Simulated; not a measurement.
Input file for `C=C=C(C)OC`:

```yaml
crystal:
  periodic: [false, false, false]
  atoms:
    - {symbol: C, position_ang: [-0.214518, -2.631727, 0.834803]}
    - {symbol: C, position_ang: [-0.183338, -1.415985, 0.376375]}
    - {symbol: C, position_ang: [-0.176019, -0.215029, -0.142653]}
    - {symbol: C, position_ang: [0.622488, 0.140701, -1.356037]}
    - {symbol: O, position_ang: [-0.991971, 0.748367, 0.396299]}
    - {symbol: C, position_ang: [-0.378685, 1.992534, 0.654333]}
    - {symbol: H, position_ang: [-0.958562, -3.348225, 0.495326]}
    - {symbol: H, position_ang: [0.495715, -2.978066, 1.581146]}
    - {symbol: H, position_ang: [1.407579, 0.867551, -1.128843]}
    - {symbol: H, position_ang: [1.097005, -0.750407, -1.763923]}
    - {symbol: H, position_ang: [-0.027097, 0.577028, -2.121066]}
    - {symbol: H, position_ang: [-1.129884, 2.607873, 1.148034]}
    - {symbol: H, position_ang: [0.485079, 1.880060, 1.319881]}
    - {symbol: H, position_ang: [-0.060694, 2.496027, -0.264876]}
basis:
  gaussian: {orbitals: def2-TZVPP}
correlation: {method: ccsd_t}
```

```sh
$ dft run in.yaml --threads 4 --pin off --events-out ev --progress --plain --max-ram 10444MiB
```

Output of the program, abridged:

```
Functional definition: HF
1778 factors; integrals over basis functions are off by at most 8.1e-4 eV
mean field evaluation 1: about -7312.4417 eV, gradient 3.7e1 eV
mean field evaluation 2: about -7312.8048 eV, gradient 3.7e1 eV
mean field evaluation 4: about -7316.5488 eV, gradient 4.7e0 eV
mean field evaluation 8: about -7316.6090 eV, gradient 2.5e-1 eV
mean field -7316.60926831 eV, -268.8804312346 hartree, gradient 1.8e-6 eV, S^2 0.000000; 0 other end points of the search recorded, 0 dependent functions left out
6 core orbitals not correlated: weight in the atoms' cores, before any rotation towards them, 1.000 or more for the frozen orbitals, at most 0.000 for the correlated occupied ones
reference -7316.60926831 eV, -268.8804312346 hartree; 17, 17 occupied and 275, 275 virtual orbitals, 1778 factors
second order -28.67984362 eV of doubles, -0.00000000 eV of singles
cycle   1  -29.00233750 eV  change   -3.2e-1 eV  update   1.2e-1
cycle   2  -29.72626131 eV  change   -7.2e-1 eV  update   3.7e-2
cycle   3  -29.90010273 eV  change   -1.7e-1 eV  update   1.9e-2
cycle   4  -29.89267911 eV  change    7.4e-3 eV  update   5.0e-3
cycle   5  -29.89218670 eV  change    4.9e-4 eV  update   2.2e-3
cycle   6  -29.89357204 eV  change   -1.4e-3 eV  update   6.6e-4
cycle   7  -29.89338388 eV  change    1.9e-4 eV  update   3.0e-4
cycle   8  -29.89330170 eV  change    8.2e-5 eV  update   1.1e-4
cycle   9  -29.89335399 eV  change   -5.2e-5 eV  update   5.7e-5
cycle  10  -29.89334486 eV  change    9.1e-6 eV  update   2.4e-5
perturbative correction -1.32297221 eV, -0.0486183319 hartree
Total energy: -7347.82558539 eV, -270.0276097278 hartree
```

Hardware: 4 threads of an Intel Xeon Platinum 8488C on a shared host. Wall time 9.2 min, peak host memory 4.1 GiB.

Correlation energy per correlated electron: -0.918 eV. T1 diagnostic: 0.0118.
